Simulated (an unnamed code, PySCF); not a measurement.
This PySCF input computes a PBE0/def2-TZVPD energy:

```python
from pyscf import gto, scf, dft

mol = gto.M(
    atom='''
    Al   -0.00000000   -0.00000000   -0.00000000
    H     0.67946849   -0.42854823    1.36068290
    H    -0.32995491    1.52085440   -0.27371628
    H    -0.34951358   -1.09230618   -1.08696662
    ''',
    basis='def2-tzvpd',
    charge=0,
    spin=0,
    verbose=4,
)

mf = dft.RKS(mol, xc='pbe0').density_fit(auxbasis='def2-universal-jkfit')
mf.grids.level = 3
mf.conv_tol = 1e-9
mf.max_cycle = 100
mf.max_memory = 1500
mf.kernel()
if not mf.converged:
    mf = mf.newton()
    mf.kernel(mf.make_rdm1())
mf.analyze()
```

Problem. Write an input for the same energy in the unnamed code and say what it gives.

Solution. 
Unnamed-code input:
```yaml
crystal:
  periodic: [false, false, false]
  atoms:
    - {symbol: Al, position_ang: [-0.00000000, -0.00000000, -0.00000000]}
    - {symbol: H, position_ang: [0.67946849, -0.42854823, 1.36068290]}
    - {symbol: H, position_ang: [-0.32995491, 1.52085440, -0.27371628]}
    - {symbol: H, position_ang: [-0.34951358, -1.09230618, -1.08696662]}
basis:
  gaussian:
    orbitals: def2-TZVPD
hamiltonian:
  xc: {name: PBE0}
output: {forces: true}
```
It gives -244.07887 Eh, and PySCF -244.07891 Eh, a difference of 0.04 mEh, from the treatment of integrals and grids.
